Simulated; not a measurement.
# C2H4FNO: rotation by 120° about the C2–N3 bond, part 3 of 4

Aim: the minimum-energy path and barrier of the rotation by 120° about the C2–N3 bond. The ends are relaxed first, then joined by a nudged elastic band. SMILES of the start: OCN=CF.

RKS PBE/cc-pVDZ. The steps go on from the part before.

## 8. Another band, settings changed

crystal.atoms and neb.final_atoms are the typed geometries, not the relaxed ends. With 7 inner images the band has 9 in all. The start path is listed, through a guess of the saddle.

input.yaml

```yaml
crystal:
  periodic: [false, false, false]
  atoms:
    - { symbol: O, position_ang: [-0.4177, 0.5999, 1.8821] }
    - { symbol: C, position_ang: [-0.5179, 0.03, 0.5959] }
    - { symbol: "N", position_ang: [0.6751, 0.2621, -0.1697] }
    - { symbol: C, position_ang: [0.7626, -0.2766, -1.3234] }
    - { symbol: F, position_ang: [-0.3795, -0.9877, -1.7456] }
    - { symbol: H, position_ang: [0.4123, 1.0781, 1.8761] }
    - { symbol: H, position_ang: [-1.3548, 0.45, 0.0756] }
    - { symbol: H, position_ang: [-0.6429, -1.0206, 0.7525] }
    - { symbol: H, position_ang: [1.5514, -0.1816, -1.9608] }
basis:
  gaussian: { orbitals: cc-pVDZ }
hamiltonian:
  xc: pbe
neb:
  order_check: false
  images: 7
  f_tol: 0.03
  max_iterations: 60
  final_atoms:
    - { symbol: O, position_ang: [-0.4177, 0.5999, 1.8821] }
    - { symbol: C, position_ang: [-0.5179, 0.03, 0.5959] }
    - { symbol: "N", position_ang: [0.6751, 0.2621, -0.1697] }
    - { symbol: C, position_ang: [0.96942, 1.46644, -0.4727] }
    - { symbol: F, position_ang: [0.10861, 2.44964, 0.05707] }
    - { symbol: H, position_ang: [0.4123, 1.0781, 1.8761] }
    - { symbol: H, position_ang: [-1.3548, 0.45, 0.0756] }
    - { symbol: H, position_ang: [-0.6429, -1.0206, 0.7525] }
    - { symbol: H, position_ang: [1.78822, 1.75816, -1.00371] }
  initial_path:
    images:
      - { positions_ang: [[-0.4177, 0.5999, 1.8821], [-0.5179, 0.03, 0.5959], [0.6751, 0.2621, -0.1697], [0.7626, -0.2766, -1.3234], [-0.3795, -0.9877, -1.7456], [0.4123, 1.0781, 1.8761], [-1.3548, 0.45, 0.0756], [-0.6429, -1.0206, 0.7525], [1.5514, -0.1816, -1.9608]] }
      - { positions_ang: [[-0.43332413, 0.65736096, 1.82018086], [-0.50802721, -0.03097479, 0.6183676], [0.7000038, 0.12694502, -0.13061209], [0.76065507, -0.26276375, -1.31459583], [-0.41386043, -0.74615116, -1.77508398], [0.39686101, 1.13037929, 1.78195443], [-1.3329029, 0.32172831, 0.05091402], [-0.63780269, -1.04408821, 0.87545251], [1.55699748, -0.19883566, -1.94387751]] }
      - { positions_ang: [[-0.44894826, 0.71482192, 1.75826171], [-0.49815441, -0.09194959, 0.6408352], [0.72490761, -0.00820996, -0.09152418], [0.75871013, -0.2489275, -1.30579166], [-0.44822086, -0.50460233, -1.80456796], [0.38142202, 1.18265857, 1.68780885], [-1.3110058, 0.19345662, 0.02622805], [-0.63270538, -1.06757642, 0.99840501], [1.56259495, -0.21607131, -1.92695502]] }
      - { positions_ang: [[-0.46457239, 0.77228289, 1.69634257], [-0.48828162, -0.15292438, 0.66330281], [0.74981141, -0.14336494, -0.05243627], [0.7567652, -0.23509125, -1.2969875], [-0.48258128, -0.26305349, -1.83405194], [0.36598302, 1.23493786, 1.59366328], [-1.2891087, 0.06518493, 0.00154207], [-0.62760807, -1.09106464, 1.12135752], [1.56819243, -0.23330697, -1.91003253]] }
      - { positions_ang: [[-0.48019652, 0.82974385, 1.63442342], [-0.47840883, -0.21389917, 0.68577041], [0.77471522, -0.27851992, -0.01334836], [0.75482027, -0.221255, -1.28818333], [-0.51694171, -0.02150466, -1.86353591], [0.35054403, 1.28721714, 1.4995177], [-1.2672116, -0.06308676, -0.02314391], [-0.62251077, -1.11455285, 1.24431003], [1.5737899, -0.25054263, -1.89311004]] }
      - { positions_ang: [[-0.46457239, 0.77228289, 1.69634257], [-0.48828162, -0.15292438, 0.66330281], [0.74981141, -0.14336494, -0.05243627], [0.8084702, 0.20066875, -1.0843125], [-0.36055378, 0.59628151, -1.38338444], [0.36598302, 1.23493786, 1.59366328], [-1.2891087, 0.06518493, 0.00154207], [-0.62760807, -1.09106464, 1.12135752], [1.62739743, 0.25163303, -1.67076003]] }
      - { positions_ang: [[-0.44894826, 0.71482192, 1.75826171], [-0.49815441, -0.09194959, 0.6408352], [0.72490761, -0.00820996, -0.09152418], [0.86212013, 0.6225925, -0.88044166], [-0.20416586, 1.21406767, -0.90323296], [0.38142202, 1.18265857, 1.68780885], [-1.3110058, 0.19345662, 0.02622805], [-0.63270538, -1.06757642, 0.99840501], [1.68100495, 0.75380869, -1.44841002]] }
      - { positions_ang: [[-0.43332413, 0.65736096, 1.82018086], [-0.50802721, -0.03097479, 0.6183676], [0.7000038, 0.12694502, -0.13061209], [0.91577007, 1.04451625, -0.67657083], [-0.04777793, 1.83185384, -0.42308148], [0.39686101, 1.13037929, 1.78195443], [-1.3329029, 0.32172831, 0.05091402], [-0.63780269, -1.04408821, 0.87545251], [1.73461248, 1.25598434, -1.22606001]] }
      - { positions_ang: [[-0.4177, 0.5999, 1.8821], [-0.5179, 0.03, 0.5959], [0.6751, 0.2621, -0.1697], [0.96942, 1.46644, -0.4727], [0.10861, 2.44964, 0.05707], [0.4123, 1.0781, 1.8761], [-1.3548, 0.45, 0.0756], [-0.6429, -1.0206, 0.7525], [1.78822, 1.75816, -1.00371]] }
```

On the command line:

```console
$ dft run input.yaml --threads 1 --pin off --max-ram 2048MiB --backend cpu --events-out ev --progress --plain --runs-dir out
```

Output:

```text
Warning: RAYON_NUM_THREADS=1 ignored (pool sized by the plan → 1); use --threads N
Engine: dft, aarch64-unknown-linux-gnu
Functional definition: PBE
  parameter kappa = 0.804
  parameter beta = 0.06672455060314922
  exchange = pbe_x(kappa = kappa, mu = beta*pi^2/3)
  correlation = pbe_c(beta = beta)
1061 factors; their error is unknown
mean field evaluation 1: about -8376.1424 eV, gradient 5.8e1 eV
mean field evaluation 2: about -8355.7153 eV, gradient 1.1e2 eV
mean field evaluation 4: about -8382.9071 eV, gradient 9.3e0 eV
mean field evaluation 8: about -8383.0619 eV, gradient 6.3e-2 eV
mean field evaluation 16: about -8383.0113 eV, gradient 8.2e-5 eV
mean field -8383.01125838 eV, -308.0699815362 hartree, gradient 1.5e-5 eV, S^2 0.000000; 0 other end points of the search recorded, 0 dependent functions left out
[... 4 lines left out ...]
mean field -8382.73934754 eV, -308.0599889972 hartree, gradient 1.4e-5 eV, S^2 0.000000; 0 other end points of the search recorded, 0 dependent functions left out
[... 2 lines left out ...]
WARN: NEB end point (image 0): max|allowed force component| = 4.590e0 eV/Å (the criterion of neb.relax_end_points is 1.000e-2). That is over neb.f_tol: it is no minimum, so the barrier can be far off. Relax it first
WARN: NEB end point (image 8): max|allowed force component| = 4.554e0 eV/Å (the criterion of neb.relax_end_points is 1.000e-2). That is over neb.f_tol: it is no minimum, so the barrier can be far off. Relax it first
[... 1 line left out ...]
mean field -8382.84504028 eV, -308.0638731338 hartree, gradient 1.5e-5 eV, S^2 0.000000; 0 other end points of the search recorded, 0 dependent functions left out
[... 4 lines left out ...]
mean field -8382.66786572 eV, -308.0573620888 hartree, gradient 1.6e-5 eV, S^2 0.000000; 0 other end points of the search recorded, 0 dependent functions left out
[... 3 lines left out ...]
mean field -8382.71779158 eV, -308.0591968304 hartree, gradient 2.3e-5 eV, S^2 0.000000; 0 other end points of the search recorded, 0 dependent functions left out
[... 4 lines left out ...]
mean field -8382.83112949 eV, -308.0633619218 hartree, gradient 2.4e-5 eV, S^2 0.000000; 0 other end points of the search recorded, 0 dependent functions left out
[... 4 lines left out ...]
mean field -8379.43563658 eV, -307.9385798589 hartree, gradient 1.4e-5 eV, S^2 0.000000; 0 other end points of the search recorded, 0 dependent functions left out
[... 3 lines left out ...]
mean field -8375.58009077 eV, -307.7968911639 hartree, gradient 1.2e-5 eV, S^2 0.000000; 0 other end points of the search recorded, 0 dependent functions left out
[... 4 lines left out ...]
mean field -8379.59304373 eV, -307.9443644650 hartree, gradient 2.5e-5 eV, S^2 0.000000; 0 other end points of the search recorded, 0 dependent functions left out
[... from here on, the SCF cycles and remarks between the steps are left out, and one step in 2 is shown ...]
NEB iter   1: max|band force component| = 3.292e1 eV/Å  barrier→ = 7.4312 eV  barrier← = 7.1593 eV  Δτ_max = 0.1976 Å  (253 SCF iters)
NEB iter   2: max|band force component| = 4.676e0 eV/Å  barrier→ = 0.9057 eV  barrier← = 0.6338 eV  Δτ_max = 0.1694 Å  (226 SCF iters)
NEB iter   4: max|band force component| = 1.403e0 eV/Å  barrier→ = 0.2719 eV  barrier← = 0.0000 eV  Δτ_max = 0.0911 Å  (219 SCF iters)
NEB iter   6: max|band force component| = 3.931e-1 eV/Å  barrier→ = -0.1921 eV  barrier← = -0.4640 eV  CI = image 7  Δτ_max = 0.0156 Å  (229 SCF iters)
NEB iter   8: max|band force component| = 8.025e-1 eV/Å  barrier→ = -0.1780 eV  barrier← = -0.4499 eV  CI = image 7  Δτ_max = 0.1992 Å  (221 SCF iters)
NEB iter  10: max|band force component| = 2.132e0 eV/Å  barrier→ = -0.1037 eV  barrier← = -0.3756 eV  CI = image 7  Δτ_max = 0.1973 Å  (243 SCF iters)
NEB iter  12: max|band force component| = 2.347e0 eV/Å  barrier→ = -0.0560 eV  barrier← = -0.3279 eV  CI = image 7  Δτ_max = 0.1994 Å  (246 SCF iters)
NEB iter  14: max|band force component| = 2.169e0 eV/Å  barrier→ = -0.0957 eV  barrier← = -0.3676 eV  CI = image 7  Δτ_max = 0.2000 Å  (239 SCF iters)
NEB iter  16: max|band force component| = 2.129e0 eV/Å  barrier→ = -0.0832 eV  barrier← = -0.3551 eV  CI = image 7  Δτ_max = 0.1994 Å  (231 SCF iters)
NEB iter  18: max|band force component| = 2.487e0 eV/Å  barrier→ = -0.0615 eV  barrier← = -0.3334 eV  CI = image 7  Δτ_max = 0.2000 Å  (227 SCF iters)
NEB iter  20: max|band force component| = 2.422e0 eV/Å  barrier→ = -0.0788 eV  barrier← = -0.3508 eV  CI = image 2  Δτ_max = 0.0997 Å  (215 SCF iters)
NEB iter  22: max|band force component| = 1.447e0 eV/Å  barrier→ = -0.1477 eV  barrier← = -0.4196 eV  CI = image 7  Δτ_max = 0.1029 Å  (234 SCF iters)
NEB iter  24: max|band force component| = 1.605e0 eV/Å  barrier→ = -0.0984 eV  barrier← = -0.3703 eV  CI = image 7  Δτ_max = 0.1992 Å  (244 SCF iters)
NEB iter  26: max|band force component| = 1.219e0 eV/Å  barrier→ = -0.1504 eV  barrier← = -0.4223 eV  CI = image 7  Δτ_max = 0.1935 Å  (238 SCF iters)
NEB iter  28: max|band force component| = 3.728e0 eV/Å  barrier→ = 0.0479 eV  barrier← = -0.2240 eV  CI = image 7  Δτ_max = 0.1222 Å  (224 SCF iters)
NEB iter  30: max|band force component| = 3.076e0 eV/Å  barrier→ = -0.0376 eV  barrier← = -0.3095 eV  CI = image 7  Δτ_max = 0.2000 Å  (240 SCF iters)
NEB iter  32: max|band force component| = 2.904e0 eV/Å  barrier→ = -0.0122 eV  barrier← = -0.2841 eV  CI = image 7  Δτ_max = 0.1994 Å  (226 SCF iters)
NEB iter  34: max|band force component| = 2.495e0 eV/Å  barrier→ = -0.0656 eV  barrier← = -0.3375 eV  CI = image 7  Δτ_max = 0.1848 Å  (241 SCF iters)
NEB iter  36: max|band force component| = 4.007e0 eV/Å  barrier→ = 0.1559 eV  barrier← = -0.1161 eV  CI = image 7  Δτ_max = 0.1948 Å  (234 SCF iters)
NEB iter  38: max|band force component| = 2.036e0 eV/Å  barrier→ = -0.0606 eV  barrier← = -0.3325 eV  CI = image 5  Δτ_max = 0.2000 Å  (230 SCF iters)
NEB iter  40: max|band force component| = 2.004e0 eV/Å  barrier→ = -0.0875 eV  barrier← = -0.3595 eV  CI = image 7  Δτ_max = 0.1995 Å  (243 SCF iters)
NEB iter  42: max|band force component| = 1.439e0 eV/Å  barrier→ = -0.2267 eV  barrier← = -0.4986 eV  CI = image 7  Δτ_max = 0.1984 Å  (237 SCF iters)
NEB iter  44: max|band force component| = 1.584e0 eV/Å  barrier→ = -0.1574 eV  barrier← = -0.4293 eV  CI = image 6  Δτ_max = 0.1009 Å  (221 SCF iters)
NEB iter  46: max|band force component| = 7.287e-1 eV/Å  barrier→ = -0.2810 eV  barrier← = -0.5529 eV  CI = image 7  Δτ_max = 0.1002 Å  (213 SCF iters)
NEB iter  48: max|band force component| = 2.183e-1 eV/Å  barrier→ = -0.2745 eV  barrier← = -0.5464 eV  CI = image 7  Δτ_max = 0.1927 Å  (219 SCF iters)
NEB iter  50: max|band force component| = 2.728e-1 eV/Å  barrier→ = -0.2199 eV  barrier← = -0.4918 eV  CI = image 7  Δτ_max = 0.0995 Å  (216 SCF iters)
NEB iter  52: max|band force component| = 2.758e-1 eV/Å  barrier→ = -0.2013 eV  barrier← = -0.4732 eV  CI = image 7  Δτ_max = 0.0505 Å  (215 SCF iters)
NEB iter  54: max|band force component| = 7.969e-1 eV/Å  barrier→ = -0.2011 eV  barrier← = -0.4730 eV  CI = image 7  Δτ_max = 0.0251 Å  (217 SCF iters)
NEB iter  56: max|band force component| = 1.309e-1 eV/Å  barrier→ = -0.2089 eV  barrier← = -0.4808 eV  CI = image 7  Δτ_max = 0.0218 Å  (219 SCF iters)
NEB iter  58: max|band force component| = 5.155e-2 eV/Å  barrier→ = -0.2090 eV  barrier← = -0.4809 eV  CI = image 7  Δτ_max = 0.0118 Å  (226 SCF iters)
NEB iter  60: max|band force component| = 6.068e-2 eV/Å  barrier→ = -0.2097 eV  barrier← = -0.4816 eV  CI = image 7  Δτ_max = 0.0188 Å  (224 SCF iters)
[...]
this run last wrote the band of iteration 60 to <dir>
Error: NEB band did not converge after 60 iterations: max|band force component| = 6.07e-2 eV/Å (threshold 3.0e-2); raise `neb.max_iterations` in a new run, which can start from the last band evaluated (`neb.initial_path`, with `crystal.atoms` and `neb.final_atoms` set to its first and last images), add images, or start from endpoints closer to local minima. Where this run's directory can be resumed (`checkpoint.write`), a resume goes on for up to `neb.max_iterations` more; to start a new run from the last band, take its images' positions from the `neb_iteration` event of iteration 60 (`data.images[].positions_ang`), in the event stream of the run that computed that iteration (not this run's, if it was resumed behind it). With `checkpoint.write`, `steps/00-neb/state/checkpoint.json` in the run directory holds the last saved band, under `neb.evaluated.images[].positions_ang` (a band under a hybrid functional on support functions is neither saved nor resumed: `neb.initial_path` says where its path is): check the last entry of `neb.iterations` there, which is earlier than 60 if that iteration was not saved or its write failed. If the band's step has no `state` directory and holds `state.next`, a write was cut short, and the file is under `state.next` instead (behind a loss of power it can be under `state.prev`)
this run wrote the band of iteration 60 to <dir> as well, whether or not its events were kept: a new run's `neb.initial_path` can list its `images[].positions_ang`
a run's events are kept only if it was started with --events-out <file>, and are in that file
```

Wall time 17 min (1 thread of Arm Neoverse V1, shared host); peak memory 0.12 GiB.

## 9. Images and barrier

The run ended unconverged after 60 band iterations. The table shows its last band, which is no minimum-energy path. Images 0 and 8 are the ends. Energies count from image 0; the path length is the program's own measure over all atoms.

| image | path (Å) | energy (eV) | dihedral O1–C2–N3–C4 (°) | band force (eV/Å) |
| --- | --- | --- | --- | --- |
| 0 | 0.000 | 0.0000 | 175 | - |
| 1 | 0.675 | -0.4476 | 154 | 0.012 |
| 2 | 1.350 | -0.4274 | -178 | 0.004 |
| 3 | 2.026 | -0.4333 | -163 | 0.010 |
| 4 | 2.701 | -0.4398 | -134 | 0.003 |
| 5 | 3.376 | -0.3943 | -106 | 0.013 |
| 6 | 4.051 | -0.3013 | -82 | 0.035 |
| 7* | 4.726 | -0.2097 | -80 | 0.061 |
| 8 | 6.514 | 0.2719 | -65 | - |

The star marks the climbing image.

image, energy (eV) and a bar:
```
        0      0.000 ###################
        1     -0.448 
        2     -0.427 #
        3     -0.433 #
        4     -0.440 
        5     -0.394 ##
        6     -0.301 ######
        7     -0.210 ##########
        8      0.272 ##############################
```

(Continued in part 4 of 4.)
